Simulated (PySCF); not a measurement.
# SiH₂F₂: core binding energies at several levels of theory

Aim: compute the core binding energies of SiH₂F₂ (`F[SiH2]F`) at several levels, and see how far they spread and what each costs.

The runs use PySCF 2.14.0, with density-fitted response routines of our own; the level of theory stands in each step. All values are computed, except where a source is named. Atoms count from 0, in the outputs and in this text.

**1. The molecule as given**

5 atoms, charge 0, multiplicity 1; geometry from: GFN2-xTB. The atoms were then displaced at random by about 0.01 Å, so the start is not that level's minimum.

Bonds of the start (Å): F0–Si1 1.59, Si1–F2 1.58, Si1–H3 1.44, Si1–H4 1.45.

**2. Geometry optimisation at PBE0-D3(BJ)/def2-SVP**

What the job is given:

```
{"job": {"xc": "PBE0", "basis": "def2-SVP", "d3": "d3bj", "grid": 1, "shake": 0.01, "kind": "geom"}, "charge": 0, "multiplicity": 1}
F     -1.183460    -0.957060    -0.098230
Si    -0.009120     0.106560     0.009080
F      1.267150    -0.814630    -0.144960
H      0.022360     0.655810     1.344510
H     -0.063360     0.975350    -1.148290
```

On the command line:

```sh
OMP_NUM_THREADS=1 python probes_run.py task.json out
```

This one command runs all jobs of the session in turn.

Output:

```text
step   0  E = -489.91984864  max force = 0.027543
step   1  E = -489.92388727  max force = 0.006566
step   2  E = -489.92431132  max force = 0.001213
step   3  E = -489.92432784  max force = 0.000212
step   4  E = -489.92433728  max force = 0.000231
optimisation converged
```

Run time: 3.8 s. Hardware: 1 thread of Arm Neoverse V1, shared host; peak memory 0.27 GiB.

Along the way:

```csv
step,energy from step 0 (eV),largest force component (eV/Å)
0,0.0000,1.4163
1,-0.1099,0.3376
2,-0.1214,0.0624
3,-0.1219,0.0109
4,-0.1221,0.0119
```

Close pairs (by a distance rule), those that changed most:

```csv
bond,before (Å),after (Å),change (Å)
Si1–H3,1.444,1.480,+0.036
Si1–H4,1.448,1.480,+0.032
Si1–F2,1.582,1.611,+0.030
F0–Si1,1.588,1.612,+0.024
```

The next job starts from the end point, and lists it.

```csv
at the end point,value
point group (found at 0.08 Å tolerance),C2v
"rotational constants (GHz, main isotopes)","23.767, 7.498, 6.133"
dipole moment (D),1.63
```

**3. Core holes by ΔSCF: SCAN, X2C**

What the job is given:

```
{"job": {"kind": "xps"}, "charge": 0, "multiplicity": 1}
F     -1.283127    -1.053623    -0.140963
Si    -0.018013    -0.059867    -0.044639
F      1.315712    -0.953497    -0.181191
H     -0.019196     0.578263     1.290811
H     -0.073666     0.884917    -1.183038
```

Method: delta-SCF UKS SCAN, pcX-2 on the ionised atom, pcseg-1 elsewhere, spin-free X2C.

Output:

```text
ground state, core basis on atom 0 (F), 87 functions
  cycle   1  E = -491.09410990  |g| = 7.64e-01
  cycle   2  E = -490.85305235  |g| = 1.49e+00
  cycle   3  E = -491.18102420  |g| = 4.83e-02
  cycle   4  E = -491.18124592  |g| = 4.34e-02
  cycle   5  E = -491.18150384  |g| = 9.80e-03
  cycle   6  E = -491.18152049  |g| = 2.38e-03
  cycle   7  E = -491.18152290  |g| = 3.88e-04
  E(ground) = -491.20393252 Eh
hole in F 1s of atom 0
  cycle   1  E = -464.82119467  |g| = 2.58e+00
  cycle   2  E = -464.84472380  |g| = 2.08e+00
  cycle   3  E = -465.67640699  |g| = 3.11e-01
  cycle   4  E = -465.67299781  |g| = 2.95e-01
  cycle   5  E = -465.70112882  |g| = 2.89e-02
  cycle   6  E = -465.70141100  |g| = 5.26e-03
  cycle   7  E = -465.70142283  |g| = 1.06e-03
  cycle   8  E = -465.70142413  |g| = 3.67e-04
  E(ion) = -465.73058528 Eh   <S^2> = 0.7566   hole on atom = 1.000   binding energy = 693.165 eV
ground state, core basis on atom 1 (Si), 98 functions
  cycle   1  E = -491.24444454  |g| = 3.09e-01
  cycle   2  E = -491.24156086  |g| = 1.80e-01
  cycle   3  E = -491.24243421  |g| = 1.59e-01
  cycle   4  E = -491.24636249  |g| = 1.47e-02
  cycle   5  E = -491.24638618  |g| = 3.44e-03
  cycle   6  E = -491.24638711  |g| = 6.29e-04
  cycle   7  E = -491.24638983  |g| = 9.62e-05
  E(ground) = -491.22522557 Eh
hole in Si 1s of atom 1
  cycle   1  E = -422.24001068  |g| = 4.35e+00
  cycle   2  E = -422.52315899  |g| = 2.09e+00
  cycle   3  E = -422.87497818  |g| = 1.03e+00
  cycle   4  E = -423.21722269  |g| = 3.71e-01
  cycle   5  E = -423.25694864  |g| = 5.78e-02
  cycle   6  E = -423.25845126  |g| = 1.35e-02
  cycle   7  E = -423.25852447  |g| = 3.01e-03
  cycle   8  E = -423.25852576  |g| = 2.82e-03
  cycle   9  E = -423.25852696  |g| = 5.14e-04
  cycle  10  E = -423.25852888  |g| = 9.97e-05
  E(ion) = -423.24755281 Eh   <S^2> = 0.7521   hole on atom = 1.000   binding energy = 1849.767 eV
hole in Si 2p of atom 1
  cycle   1  E = -486.90816182  |g| = 1.23e+00
  cycle   2  E = -486.88580957  |g| = 1.06e+00
  cycle   3  E = -487.12185275  |g| = 4.85e-01
  cycle   4  E = -487.19833274  |g| = 8.18e-02
  cycle   5  E = -487.20024313  |g| = 1.84e-02
  cycle   6  E = -487.20039689  |g| = 4.26e-03
  cycle   7  E = -487.20039852  |g| = 3.89e-03
  cycle   8  E = -487.20040407  |g| = 5.31e-04
  cycle   9  E = -487.20040462  |g| = 8.43e-05
  E(ion) = -487.19157492 Eh   <S^2> = 0.7519   hole on atom = 1.003   binding energy = 109.761 eV
  2p3/2 = 109.609 eV   2p1/2 = 110.238 eV
```

It took 4.3 s on 1 thread of Arm Neoverse V1, shared host; peak memory 0.31 GiB.

Binding energies by hole, beside the orbital energy of the ground state; the difference holds orbital relaxation and, for a density functional, its self-interaction error:

```csv
hole,stands for,environment,ΔSCF (eV; 2p as the shell's mean),−ε (eV),⟨S²⟩
F1s on F0,"F0, F2",fluorine bonded to Si,693.17,666.9,0.757
Si1s on Si1,Si1,"silicon bonded to 2 F, 2 H",1849.77,1795.6,0.752
Si2p on Si1,Si1,"silicon bonded to 2 F, 2 H",109.82,98.2,0.752
```

Each hole run stands for the others of its class of like atoms.

With the spin-orbit splitting: Si1 2p3/2 109.61, 2p1/2 110.24 eV. The table gives each 2p level as the mean over the whole 2p shell (two parts 2p3/2, one part 2p1/2), which differs a little from the single hole in the log.

**4. Core-electron binding energies: B3LYP, X2C**

The job, as its differences from that of step 3:

```diff
@@ -1,2 +1,2 @@
-{"job": {"kind": "xps"}, "charge": 0, "multiplicity": 1}
+{"job": {"kind": "xps", "xc": "B3LYP"}, "charge": 0, "multiplicity": 1}
 F     -1.283127    -1.053623    -0.140963
```

Level: delta-SCF UKS B3LYP, pcX-2 on the ionised atom, pcseg-1 elsewhere, spin-free X2C.

Output:

```text
ground state, core basis on atom 0 (F), 87 functions
  cycle   1  E = -491.16523515  |g| = 7.40e-01
  cycle   2  E = -491.00289673  |g| = 1.29e+00
  cycle   3  E = -491.25275973  |g| = 3.82e-02
  cycle   4  E = -491.25292614  |g| = 3.03e-02
  cycle   5  E = -491.25305444  |g| = 6.99e-03
  cycle   6  E = -491.25306490  |g| = 6.72e-04
  cycle   7  E = -491.25306549  |g| = 9.03e-05
  E(ground) = -491.25321687 Eh
hole in F 1s of atom 0
  cycle   1  E = -464.90298617  |g| = 2.60e+00
  cycle   2  E = -464.99513683  |g| = 2.06e+00
  cycle   3  E = -465.77642185  |g| = 2.51e-01
  cycle   4  E = -465.78035219  |g| = 1.81e-01
  cycle   5  E = -465.79083023  |g| = 1.22e-02
  cycle   6  E = -465.79088102  |g| = 1.47e-03
  cycle   7  E = -465.79088280  |g| = 2.50e-04
  E(ion) = -465.79081877 Eh   <S^2> = 0.7544   hole on atom = 1.000   binding energy = 692.867 eV
ground state, core basis on atom 1 (Si), 98 functions
  cycle   1  E = -491.28369561  |g| = 1.82e-01
  cycle   2  E = -491.28317297  |g| = 1.06e-01
  cycle   3  E = -491.28398258  |g| = 7.02e-02
  cycle   4  E = -491.28473805  |g| = 1.02e-02
  cycle   5  E = -491.28475085  |g| = 1.17e-03
  cycle   6  E = -491.28475184  |g| = 2.72e-04
  E(ground) = -491.28465771 Eh
hole in Si 1s of atom 1
  cycle   1  E = -422.31748106  |g| = 4.38e+00
  cycle   2  E = -422.74248547  |g| = 1.97e+00
  cycle   3  E = -423.11789061  |g| = 8.24e-01
  cycle   4  E = -423.31800338  |g| = 3.41e-01
  cycle   5  E = -423.35366323  |g| = 3.95e-02
  cycle   6  E = -423.35439389  |g| = 4.16e-03
  cycle   7  E = -423.35440095  |g| = 5.91e-04
  cycle   8  E = -423.35440124  |g| = 3.73e-04
  E(ion) = -423.35432525 Eh   <S^2> = 0.7516   hole on atom = 1.000   binding energy = 1848.478 eV
hole in Si 2p of atom 1
  cycle   1  E = -486.95509352  |g| = 1.22e+00
  cycle   2  E = -487.00767298  |g| = 9.62e-01
  cycle   3  E = -487.20593080  |g| = 3.67e-01
  cycle   4  E = -487.24896272  |g| = 6.13e-02
  cycle   5  E = -487.25010184  |g| = 1.18e-02
  cycle   6  E = -487.25016944  |g| = 7.61e-04
  cycle   7  E = -487.25017029  |g| = 3.49e-04
  E(ion) = -487.25009405 Eh   <S^2> = 0.7521   hole on atom = 1.003   binding energy = 109.786 eV
  2p3/2 = 109.638 eV   2p1/2 = 110.263 eV
```

Wall time 4.2 s (1 thread of Arm Neoverse V1, shared host); peak memory 0.35 GiB.

Binding energies by hole, beside the orbital energy of the ground state; the difference holds orbital relaxation and, for a density functional, its self-interaction error:

```csv
hole,stands for,environment,ΔSCF (eV; 2p as the shell's mean),−ε (eV),⟨S²⟩
F1s on F0,"F0, F2",fluorine bonded to Si,692.87,672.3,0.754
Si1s on Si1,Si1,"silicon bonded to 2 F, 2 H",1848.48,1805.1,0.752
Si2p on Si1,Si1,"silicon bonded to 2 F, 2 H",109.85,100.8,0.752
```

Each hole run stands for the others of its class of like atoms.

With the spin-orbit splitting: Si1 2p3/2 109.64, 2p1/2 110.26 eV. The table gives each 2p level as the mean over the whole 2p shell (two parts 2p3/2, one part 2p1/2), which differs a little from the single hole in the log.

**5. X-ray photoelectron lines: PBE0, X2C**

The job, as its differences from that of step 4:

```diff
@@ -1,2 +1,2 @@
-{"job": {"kind": "xps", "xc": "B3LYP"}, "charge": 0, "multiplicity": 1}
+{"job": {"kind": "xps", "xc": "PBE0"}, "charge": 0, "multiplicity": 1}
 F     -1.283127    -1.053623    -0.140963
```

With the program's defaults for keys left out, this is: delta-SCF UKS PBE0, pcX-2 on the ionised atom, pcseg-1 elsewhere, spin-free X2C.

Output:

```text
ground state, core basis on atom 0 (F), 87 functions
  cycle   1  E = -490.83198352  |g| = 6.84e-01
  cycle   2  E = -490.72795449  |g| = 1.09e+00
  cycle   3  E = -490.90822119  |g| = 3.13e-02
  cycle   4  E = -490.90834489  |g| = 2.20e-02
  cycle   5  E = -490.90841328  |g| = 6.19e-03
  cycle   6  E = -490.90841937  |g| = 3.24e-04
  E(ground) = -490.90847284 Eh
hole in F 1s of atom 0
  cycle   1  E = -464.57735420  |g| = 2.60e+00
  cycle   2  E = -464.75697228  |g| = 1.95e+00
  cycle   3  E = -465.45807604  |g| = 2.24e-01
  cycle   4  E = -465.46260314  |g| = 1.45e-01
  cycle   5  E = -465.46940750  |g| = 1.07e-02
  cycle   6  E = -465.46944544  |g| = 1.25e-03
  cycle   7  E = -465.46944665  |g| = 2.89e-04
  E(ion) = -465.46929625 Eh   <S^2> = 0.7550   hole on atom = 1.000   binding energy = 692.235 eV
ground state, core basis on atom 1 (Si), 98 functions
  cycle   1  E = -490.93832772  |g| = 2.25e-01
  cycle   2  E = -490.93759106  |g| = 1.14e-01
  cycle   3  E = -490.93837557  |g| = 8.64e-02
  cycle   4  E = -490.93953693  |g| = 7.41e-03
  cycle   5  E = -490.93954539  |g| = 1.15e-03
  cycle   6  E = -490.93954570  |g| = 1.95e-04
  E(ground) = -490.93942925 Eh
hole in Si 1s of atom 1
  cycle   1  E = -422.00395407  |g| = 4.38e+00
  cycle   2  E = -422.52624201  |g| = 1.84e+00
  cycle   3  E = -422.85980628  |g| = 7.25e-01
  cycle   4  E = -423.01415827  |g| = 2.95e-01
  cycle   5  E = -423.04119343  |g| = 3.07e-02
  cycle   6  E = -423.04162190  |g| = 3.13e-03
  cycle   7  E = -423.04162508  |g| = 4.46e-04
  E(ion) = -423.04152187 Eh   <S^2> = 0.7516   hole on atom = 1.000   binding energy = 1847.596 eV
hole in Si 2p of atom 1
  cycle   1  E = -486.62335974  |g| = 1.22e+00
  cycle   2  E = -486.71507240  |g| = 8.86e-01
  cycle   3  E = -486.88273053  |g| = 3.29e-01
  cycle   4  E = -486.91722275  |g| = 5.39e-02
  cycle   5  E = -486.91811983  |g| = 9.79e-03
  cycle   6  E = -486.91816459  |g| = 7.58e-04
  cycle   7  E = -486.91816609  |g| = 3.35e-04
  E(ion) = -486.91806110 Eh   <S^2> = 0.7526   hole on atom = 1.003   binding energy = 109.427 eV
  2p3/2 = 109.280 eV   2p1/2 = 109.903 eV
```

Run time: 3.9 s. Hardware: 1 thread of Arm Neoverse V1, shared host; peak memory 0.35 GiB.

Binding energies by hole, beside the orbital energy of the ground state; the difference holds orbital relaxation and, for a density functional, its self-interaction error:

```csv
hole,stands for,environment,ΔSCF (eV; 2p as the shell's mean),−ε (eV),⟨S²⟩
F1s on F0,"F0, F2",fluorine bonded to Si,692.24,674.7,0.755
Si1s on Si1,Si1,"silicon bonded to 2 F, 2 H",1847.60,1808.8,0.752
Si2p on Si1,Si1,"silicon bonded to 2 F, 2 H",109.49,101.5,0.753
```

Each hole run stands for the others of its class of like atoms.

With the spin-orbit splitting: Si1 2p3/2 109.28, 2p1/2 109.90 eV. The table gives each 2p level as the mean over the whole 2p shell (two parts 2p3/2, one part 2p1/2), which differs a little from the single hole in the log.

**6. Core-electron binding energies: PBE, X2C**

The job, as its differences from that of step 5:

```diff
@@ -1,2 +1,2 @@
-{"job": {"kind": "xps", "xc": "PBE0"}, "charge": 0, "multiplicity": 1}
+{"job": {"kind": "xps", "xc": "PBE"}, "charge": 0, "multiplicity": 1}
 F     -1.283127    -1.053623    -0.140963
```

With the program's defaults for keys left out, this is: delta-SCF UKS PBE, pcX-2 on the ionised atom, pcseg-1 elsewhere, spin-free X2C.

Output:

```text
ground state, core basis on atom 0 (F), 87 functions
  cycle   1  E = -490.79830943  |g| = 7.36e-01
  cycle   2  E = -490.46395388  |g| = 1.64e+00
  cycle   3  E = -490.88398877  |g| = 5.90e-02
  cycle   4  E = -490.88424455  |g| = 6.17e-02
  cycle   5  E = -490.88480990  |g| = 1.14e-02
  cycle   6  E = -490.88483927  |g| = 2.40e-03
  cycle   7  E = -490.88484065  |g| = 2.33e-04
  E(ground) = -490.88491837 Eh
hole in F 1s of atom 0
  cycle   1  E = -464.55963076  |g| = 2.61e+00
  cycle   2  E = -464.37427402  |g| = 2.32e+00
  cycle   3  E = -465.41049458  |g| = 3.99e-01
  cycle   4  E = -465.38641730  |g| = 4.55e-01
  cycle   5  E = -465.45546572  |g| = 3.18e-02
  cycle   6  E = -465.45586996  |g| = 7.00e-03
  cycle   7  E = -465.45589895  |g| = 1.45e-03
  cycle   8  E = -465.45590065  |g| = 1.66e-04
  E(ion) = -465.45570517 Eh   <S^2> = 0.7540   hole on atom = 1.000   binding energy = 691.964 eV
ground state, core basis on atom 1 (Si), 98 functions
  cycle   1  E = -490.91491383  |g| = 2.81e-01
  cycle   2  E = -490.91300503  |g| = 1.45e-01
  cycle   3  E = -490.91204019  |g| = 1.61e-01
  cycle   4  E = -490.91614920  |g| = 1.92e-02
  cycle   5  E = -490.91619837  |g| = 3.96e-03
  cycle   6  E = -490.91620007  |g| = 8.46e-04
  cycle   7  E = -490.91620135  |g| = 1.02e-04
  E(ground) = -490.91603484 Eh
hole in Si 1s of atom 1
  cycle   1  E = -422.01909915  |g| = 4.41e+00
  cycle   2  E = -422.06038418  |g| = 2.35e+00
  cycle   3  E = -422.49280248  |g| = 1.24e+00
  cycle   4  E = -422.99365941  |g| = 4.83e-01
  cycle   5  E = -423.06266441  |g| = 8.95e-02
  cycle   6  E = -423.06678332  |g| = 1.48e-02
  cycle   7  E = -423.06688242  |g| = 2.34e-03
  cycle   8  E = -423.06688422  |g| = 1.36e-03
  cycle   9  E = -423.06688513  |g| = 4.89e-04
  E(ion) = -423.06674189 Eh   <S^2> = 0.7513   hole on atom = 1.000   binding energy = 1846.273 eV
hole in Si 2p of atom 1
  cycle   1  E = -486.61417446  |g| = 1.23e+00
  cycle   2  E = -486.47936701  |g| = 1.23e+00
  cycle   3  E = -486.80314877  |g| = 5.66e-01
  cycle   4  E = -486.90967516  |g| = 9.39e-02
  cycle   5  E = -486.91241964  |g| = 2.44e-02
  cycle   6  E = -486.91272857  |g| = 3.07e-03
  cycle   7  E = -486.91273312  |g| = 6.96e-04
  cycle   8  E = -486.91273301  |g| = 6.42e-04
  cycle   9  E = -486.91273196  |g| = 5.63e-05
  E(ion) = -486.91258619 Eh   <S^2> = 0.7516   hole on atom = 1.002   binding energy = 108.939 eV
  2p3/2 = 108.798 eV   2p1/2 = 109.430 eV
```

It took 2.8 s on 1 thread of Arm Neoverse V1, shared host; peak memory 0.35 GiB.

The holes in one table. −ε is the ground-state orbital energy:

```csv
hole,stands for,environment,ΔSCF (eV; 2p as the shell's mean),−ε (eV),⟨S²⟩
F1s on F0,"F0, F2",fluorine bonded to Si,691.96,660.7,0.754
Si1s on Si1,Si1,"silicon bonded to 2 F, 2 H",1846.27,1785.5,0.751
Si2p on Si1,Si1,"silicon bonded to 2 F, 2 H",109.01,95.9,0.752
```

Each hole run stands for the others of its class of like atoms.

With the spin-orbit splitting: Si1 2p3/2 108.80, 2p1/2 109.43 eV. The table gives each 2p level as the mean over the whole 2p shell (two parts 2p3/2, one part 2p1/2), which differs a little from the single hole in the log.

**7. Core holes by ΔSCF: HF, X2C**

The job, as its differences from that of step 6:

```diff
@@ -1,2 +1,2 @@
-{"job": {"kind": "xps", "xc": "PBE"}, "charge": 0, "multiplicity": 1}
+{"job": {"kind": "xps", "xc": "HF"}, "charge": 0, "multiplicity": 1}
 F     -1.283127    -1.053623    -0.140963
```

Level: delta-SCF UKS HF, pcX-2 on the ionised atom, pcseg-1 elsewhere, spin-free X2C.

Output:

```text
ground state, core basis on atom 0 (F), 87 functions
  cycle   1  E = -489.73298987  |g| = 6.12e-01
  cycle   2  E = -489.78732362  |g| = 3.81e-01
  cycle   3  E = -489.80775403  |g| = 3.62e-02
  cycle   4  E = -489.80816482  |g| = 7.58e-03
  cycle   5  E = -489.80818704  |g| = 1.43e-03
  cycle   6  E = -489.80818785  |g| = 6.00e-04
  cycle   7  E = -489.80818795  |g| = 2.06e-04
  E(ground) = -489.80818795 Eh
hole in F 1s of atom 0
  cycle   1  E = -463.48413086  |g| = 2.56e+00
  cycle   2  E = -464.15170921  |g| = 1.15e+00
  cycle   3  E = -464.36142099  |g| = 7.62e-02
  cycle   4  E = -464.36274275  |g| = 1.76e-02
  cycle   5  E = -464.36289808  |g| = 9.49e-03
  cycle   6  E = -464.36294340  |g| = 3.05e-03
  cycle   7  E = -464.36294939  |g| = 4.73e-04
  E(ion) = -464.36294939 Eh   <S^2> = 0.7606   hole on atom = 1.000   binding energy = 692.400 eV
ground state, core basis on atom 1 (Si), 98 functions
  cycle   1  E = -489.83828198  |g| = 9.86e-02
  cycle   2  E = -489.83902146  |g| = 4.06e-02
  cycle   3  E = -489.83924730  |g| = 1.07e-02
  cycle   4  E = -489.83926682  |g| = 1.02e-03
  cycle   5  E = -489.83926724  |g| = 3.23e-04
  E(ground) = -489.83926724 Eh
hole in Si 1s of atom 1
  cycle   1  E = -420.80667448  |g| = 4.31e+00
  cycle   2  E = -421.72775155  |g| = 9.81e-01
  cycle   3  E = -421.80862663  |g| = 1.36e-01
  cycle   4  E = -421.81285222  |g| = 6.09e-02
  cycle   5  E = -421.81404126  |g| = 6.39e-03
  cycle   6  E = -421.81408409  |g| = 2.43e-03
  cycle   7  E = -421.81409430  |g| = 1.08e-03
  cycle   8  E = -421.81409679  |g| = 3.94e-04
  E(ion) = -421.81409679 Eh   <S^2> = 0.7537   hole on atom = 1.000   binding energy = 1851.059 eV
hole in Si 2p of atom 1
  cycle   1  E = -485.52785473  |g| = 1.20e+00
  cycle   2  E = -485.78769279  |g| = 3.88e-01
  cycle   3  E = -485.81030655  |g| = 7.06e-02
  cycle   4  E = -485.81178683  |g| = 2.63e-02
  cycle   5  E = -485.81211307  |g| = 6.59e-03
  cycle   6  E = -485.81218478  |g| = 2.97e-03
  cycle   7  E = -485.81220484  |g| = 1.05e-03
  cycle   8  E = -485.81220747  |g| = 3.09e-04
  E(ion) = -485.81220747 Eh   <S^2> = 0.7594   hole on atom = 1.003   binding energy = 109.582 eV
  2p3/2 = 109.410 eV   2p1/2 = 110.007 eV
```

Run time: 2.2 s. Hardware: 1 thread of Arm Neoverse V1, shared host; peak memory 0.35 GiB.

Binding energies by hole, beside the orbital energy of the ground state; the difference holds orbital relaxation and, for a density functional, its self-interaction error:

```csv
hole,stands for,environment,ΔSCF (eV; 2p as the shell's mean),−ε (eV),⟨S²⟩
F1s on F0,"F0, F2",fluorine bonded to Si,692.40,716.3,0.761
Si1s on Si1,Si1,"silicon bonded to 2 F, 2 H",1851.06,1878.5,0.754
Si2p on Si1,Si1,"silicon bonded to 2 F, 2 H",109.61,117.3,0.759
```

Each hole run stands for the others of its class of like atoms.

With the spin-orbit splitting: Si1 2p3/2 109.41, 2p1/2 110.01 eV. The table gives each 2p level as the mean over the whole 2p shell (two parts 2p3/2, one part 2p1/2), which differs a little from the single hole in the log.

[end of part 1 of 2]
